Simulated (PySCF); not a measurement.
**Identify the compound**

An unknown has the formula C$_{5}$H$_{10}$O. Its calculated NMR data are:

¹H NMR (400 MHz, computed): δ 6.63 (m, 1H), 4.17 (sept, 1H), 4.14 (m, 1H), 4.00 (m, 1H), 1.28 (d, 6H).

¹³C{¹H} NMR (computed): δ 158.5 (CH), 86.5 (CH2), 70.1 (CH), 22.9 (CH3, 2C).

PySCF calculation with geometry from GFN2-xTB and NMR shieldings at PBE0/pcSseg-1/GIAO; no solvent model, non-relativistic, single conformer, rapidly exchanging positions averaged.

Referencing at the same level of theory: ¹H and ¹³C against TMS.

Problem. Deduce the structure.

Solution. 
- The formula gives 1 degree of unsaturation (no ring in the answer).
- 4 carbon signals for 5 carbons: some carbons are equivalent by symmetry or fast rotation.
- Carbon types of the structure: 2 × CH, 1 × CH2, 2 × CH3, which accounts for all hydrogens.
- δC 158.5: alkene carbon bearing oxygen; an sp2 carbon further deshielded by the attached heteroatom.
- δC 86.5: β carbon of an enol-ether or enamine type C=C; the O or N lone pair pushes π density onto this β carbon and shields it.
- δC 70.1: sp3 CH bonded to O; pulled downfield by the heteroatom.
- δC 22.9: methyl carbon; aliphatic region, no heteroatom directly attached.
- δH 6.63: hydrogen on an alkene carbon bearing oxygen; attached to an sp2 carbon and in the plane of the double bond.
- δH 4.17: hydrogen on an sp3 CH bonded to O; its carbon carries O, hence the downfield position.
- δH 4.14, 4.00: hydrogen on a β carbon of an enol-ether or enamine type C=C; lone-pair donation from O or N shields it, upfield of ordinary alkene protons.

The compound is `C=COC(C)C`.

This is the structure that produced the data.

Shifts are as computed. Against solution values, carbons near 30 ppm lie about +3 ppm off and those near 130 ppm about +5 ppm. Of 1211 compounds with measured shifts, 218 miss one by over three times the rms of a fit or turn the order of signals round; such compounds aren't used in these exercises. Multiplicities follow the n + 1 count of equivalent neighbours, as no J values were calculated; m marks all less simple cases, F and P coupling included.

Cost: the PBE0/pcSseg-1 NMR shielding run behind this (16 atoms in its input) took 13 s of wall time on one thread (processor not recorded).
